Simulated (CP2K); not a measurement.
# C4H3O+ (SMILES C#CCC#[O+]) at RM1

Aim: the energy difference between two shapes of C4H3O+ at RM1, from 2 runs. 

The results are computed with CP2K 2026.2.

5 further runs of the same task are left out: 2 that didn't finish, 3 set aside as unsound or not needed.

## 1. The molecule

The species is C4H3O+ (8 atoms), meant as a singlet with charge +1. SMILES: `C#CCC#[O+]`. Geometry: relaxed at GFN2-xTB.

Bond lengths: C1–C2 1.197 Å, C2–C3 1.473 Å, C3–C4 1.388 Å, C4–O5 1.116 Å, C1–H6 1.055 Å, C3–H7 1.102 Å, C3–H8 1.102 Å. Angles: C1–C2–C3 178.8°, C2–C3–C4 103.1°, C3–C4–O5 174.0°, C2–C1–H6 177.2°, C2–C3–H7 110.7°, C2–C3–H8 110.6°, C4–C3–H7 112.4°, C4–C3–H8 112.4°, H7–C3–H8 107.7°.

## 2. Energy and gradient at RM1

calc.inp

```
&GLOBAL
   PROJECT calc
   RUN_TYPE ENERGY_FORCE
   PRINT_LEVEL MEDIUM
&END GLOBAL

&FORCE_EVAL
   METHOD Quickstep
   &DFT
      CHARGE 1
      ! Quickstep
      &QS
         METHOD RM1
         EPS_DEFAULT 1.0E-10
         &SE
            &COULOMB
               CUTOFF [angstrom] 50
               RC_RANGE [angstrom] 0
            &END COULOMB
            &EXCHANGE
               CUTOFF [angstrom] 50
               RC_RANGE [angstrom] 0
            &END EXCHANGE
         &END SE
      &END QS
      ! isolated system
      &POISSON
         PERIODIC NONE
         POISSON_SOLVER ANALYTIC
      &END POISSON
      &SCF
         SCF_GUESS ATOMIC
         EPS_SCF 1.0E-07
         MAX_SCF 150
         ADDED_MOS 2
         &DIAGONALIZATION
            ALGORITHM STANDARD
         &END DIAGONALIZATION
         &MIXING
            METHOD DIRECT_P_MIXING
            ALPHA 0.4
         &END MIXING
      &END SCF
      &PRINT
         &MOMENTS
            PERIODIC F
            REFERENCE COM
            MAX_MOMENT 1
         &END MOMENTS
         &MO ON
            ENERGIES T
            OCCUPATION_NUMBERS T
            NDIGITS 6
            &EACH
               QS_SCF 0
            &END EACH
            ADD_LAST NUMERIC
         &END MO
         &HIRSHFELD OFF
         &END HIRSHFELD
      &END PRINT
   &END DFT
   &SUBSYS
      &CELL
         ABC 11.9 14 14.1
         PERIODIC NONE
      &END CELL
      &COORD
         UNIT bohr
         C     -0.7554558     2.8297893     2.1193090
         C     -0.2048463     0.8805368     1.1137290
         C      0.4815967    -1.5433204    -0.0715450
         C      0.1678266    -1.0638024    -2.6313302
         O     -0.1480222    -0.4751338    -4.6312652
         H     -1.2218024     4.5061464     3.0921778
         H     -0.7605581    -3.0706916     0.6062241
         H      2.4412427    -2.0635242     0.4027006
      &END COORD
      &TOPOLOGY
         &CENTER_COORDINATES
         &END CENTER_COORDINATES
      &END TOPOLOGY
   &END SUBSYS
   ! extra output
   &PRINT
      &FORCES ON
      &END FORCES
   &END PRINT
&END FORCE_EVAL
```

Run with:

```console
$ OMP_NUM_THREADS=1 cp2k.psmp -i calc.inp > calc.out 2>&1
```

What it wrote:

```text
CP2K| version string:                                       CP2K version 2026.2
[...]
 GLOBAL| Method name                                                        CP2K
[...]
 GLOBAL| Run type                                                   ENERGY_FORCE
[...]
                             - Atoms:                                          8
[...]
                             - Spherical basis functions:                     23
[...]
 Number of electrons:                                                         24
[...]
     1 P_Mix/Diag. 0.40E+00    0.0     0.87995954       -23.8022244905 -2.38E+01
[...]
    20 DIIS/Diag.  0.49E-07    0.0     0.00000008       -31.2052241703 -4.97E-14
  *** SCF run converged in    20 steps ***
  Core-core repulsion energy [eV]:                           1610.25312142683538
  Core Hamiltonian energy [eV]:                             -1329.05793592453233
  Two-electron integral energy [eV]:                        -2260.66503746218177
  Electronic energy [eV]:                                   -2459.39045465562322
  Total energy [eV]:                                         -849.13733322878772
  Atomic reference energy [eV]:                               858.39451892033549
  Heat of formation [kcal/mol]:                               213.47579034235517
[...]
 SE_DIPOLE| Moment [Debye]         -0.51801464       1.80687085       0.79248381
 SE_DIPOLE| Derivative [a.u.]       0.00000000       0.00000000       0.00000000
 ENERGY| Total FORCE_EVAL ( QS ) energy [hartree]            -31.205224170331824
 FORCES| Atomic forces [hartree/bohr]
 FORCES|   Atom     x               y               z               |f|
 FORCES|      1  1.02821986E-02 -3.48367205E-02 -1.14228672E-02   3.80762734E-02
 FORCES|      2 -1.23188578E-03  3.76326718E-03  9.36356911E-04   4.06896630E-03
 FORCES|      3 -6.35568399E-03  3.30604281E-02  6.07059174E-02   6.94161006E-02
 FORCES|      4 -3.83858647E-03  5.15909411E-03 -3.27036008E-02   3.33298140E-02
 FORCES|      5 -3.16818930E-03  4.63698934E-03 -2.76166454E-02   2.81818771E-02
 FORCES|      6 -1.65145449E-03  5.37840190E-03  5.83674645E-04   5.65642864E-03
 FORCES|      7 -6.36246089E-03 -1.15211441E-02  5.35514232E-03   1.42089838E-02
 FORCES|      8  1.23260623E-02 -5.64031602E-03  4.16202214E-03   1.41798239E-02
 FORCES| Sum    -8.32667268E-17  1.11022302E-16  8.04911693E-16
 FORCES| Total atomic force                                       8.16787691E-16
[...]
```

It took 0.29 s on 1 thread of Arm Neoverse V1, shared host.

## 3. The distorted shape at the same level

qs.inp

```
&GLOBAL
  PROJECT_NAME qs
  RUN_TYPE ENERGY_FORCE
  PRINT_LEVEL MEDIUM
&END
&FORCE_EVAL
  METHOD QS
  &DFT
    CHARGE 1
    ! Quickstep
    &QS
      METHOD RM1
      EPS_DEFAULT 1.0E-10
      &SE
        &COULOMB
          CUTOFF [angstrom] 50
          RC_RANGE [angstrom] 0
        &END
        &EXCHANGE
          CUTOFF [angstrom] 50
          RC_RANGE [angstrom] 0
        &END
      &END
    &END
    &POISSON
      PERIODIC NONE
      POISSON_SOLVER ANALYTIC
    &END
    &SCF
      SCF_GUESS ATOMIC
      EPS_SCF 1.0E-07
      MAX_SCF 150
      ADDED_MOS 2
      &DIAGONALIZATION
        ALGORITHM STANDARD
      &END
      &MIXING
        METHOD DIRECT_P_MIXING
        ALPHA 0.4
      &END
    &END
    ! extra output
    &PRINT
      &MOMENTS
        PERIODIC F
        REFERENCE COM
        MAX_MOMENT 1
      &END
      &MO ON
        ENERGIES T
        OCCUPATION_NUMBERS T
        NDIGITS 6
        &EACH
          QS_SCF 0
        &END
        ADD_LAST NUMERIC
      &END
      &HIRSHFELD OFF
      &END
    &END
  &END
  ! structure
  &SUBSYS
    ! vacuum box
    &CELL
      ABC 11.9 14.1 14.1
      PERIODIC NONE
    &END
    &COORD
      UNIT bohr
      C     -0.9249000     2.6863666     2.1830267
      C     -0.0980919     0.8786471     1.1184061
      C      0.4464346    -1.3486182    -0.0260121
      C      0.0424017    -1.1437095    -2.6513217
      O     -0.1422983    -0.5116074    -4.4788399
      H     -1.1667075     4.4735864     3.2106069
      H     -0.6734927    -3.2113401     0.5402784
      H      2.4953172    -2.2360865     0.3838261
    &END
    &TOPOLOGY
      &CENTER_COORDINATES
      &END
    &END
  &END
  &PRINT
    &FORCES ON
    &END
  &END
&END
```

Run with:

```console
$ OMP_NUM_THREADS=1 cp2k.psmp -i qs.inp -o qs.out
```

What it wrote:

```text
CP2K| version string:                                       CP2K version 2026.2
[...]
 GLOBAL| Method name                                                        CP2K
[...]
 GLOBAL| Run type                                                   ENERGY_FORCE
[...]
                             - Atoms:                                          8
[...]
                             - Spherical basis functions:                     23
[...]
 Number of electrons:                                                         24
[...]
     1 P_Mix/Diag. 0.40E+00    0.0     0.78707689       -23.6256283319 -2.36E+01
[...]
    21 DIIS/Diag.  0.74E-07    0.0     0.00000009       -31.1660595750  4.97E-14
  *** SCF run converged in    21 steps ***
  Core-core repulsion energy [eV]:                           1634.59033340508540
  Core Hamiltonian energy [eV]:                             -1331.15547704109895
  Two-electron integral energy [eV]:                        -2303.01293351056802
  Electronic energy [eV]:                                   -2482.66194379638273
  Total energy [eV]:                                         -848.07161039129744
  Atomic reference energy [eV]:                               858.39451892033549
  Heat of formation [kcal/mol]:                               238.05194475901112
[...]
 SE_DIPOLE| Moment [Debye]         -0.39746214       1.94453683       1.05786532
 SE_DIPOLE| Derivative [a.u.]       0.00000000       0.00000000       0.00000000
 ENERGY| Total FORCE_EVAL ( QS ) energy [hartree]            -31.166059574987955
 FORCES| Atomic forces [hartree/bohr]
 FORCES|   Atom     x               y               z               |f|
 FORCES|      1  2.37360639E-02  1.52308206E-02  9.11328729E-03   2.96383305E-02
 FORCES|      2 -3.80583849E-02  6.37812722E-02  3.72632859E-02   8.30965933E-02
 FORCES|      3  3.89729692E-02 -1.27477638E-01  2.11848020E-02   1.34974947E-01
 FORCES|      4  3.17816875E-02 -5.45620799E-02  2.17130138E-01   2.26125171E-01
 FORCES|      5 -3.23790481E-02  7.68413422E-02 -2.72272334E-01   2.84754663E-01
 FORCES|      6 -6.19073083E-03 -2.03718193E-02 -1.16382469E-02   2.42648915E-02
 FORCES|      7  8.17233955E-03  2.75136425E-02  4.23263698E-03   2.90121159E-02
 FORCES|      8 -2.60348963E-02  1.90444598E-02 -5.01356985E-03   3.26441903E-02
 FORCES| Sum     1.24900090E-16 -5.55111512E-17  6.93889390E-16
 FORCES| Total atomic force                                       7.07222742E-16
[...]
```

Run time: 0.28 s. Hardware: 1 thread of Arm Neoverse V1, shared host.

## 4. Results

Level: RM1.

```
                                                  quantity           value
                                 first shape: total energy    -31.20522 Eh
                                  first shape: HOMO energy       -16.06 eV
                                  first shape: LUMO energy        -6.48 eV
                                first shape: HOMO–LUMO gap         9.58 eV
    first shape: heat of formation at this unrelaxed shape  213.5 kcal/mol
                     first shape: largest force on an atom      3.570 eV/Å
                             distorted shape: total energy    -31.16606 Eh
                              distorted shape: HOMO energy       -15.73 eV
                              distorted shape: LUMO energy        -6.11 eV
                            distorted shape: HOMO–LUMO gap         9.62 eV
distorted shape: heat of formation at this unrelaxed shape  238.1 kcal/mol
                 distorted shape: largest force on an atom     14.643 eV/Å
                    energy change with the atoms displaced        1.066 eV
```

What this shows: With the atoms displaced the energy rises by 1.07 eV (103 kJ/mol). The first shape isn't relaxed at this level, so the change isn't measured from a minimum. The largest force (first shape) is 3.57 eV/Å: the shape isn't a stationary point for this species at this level.
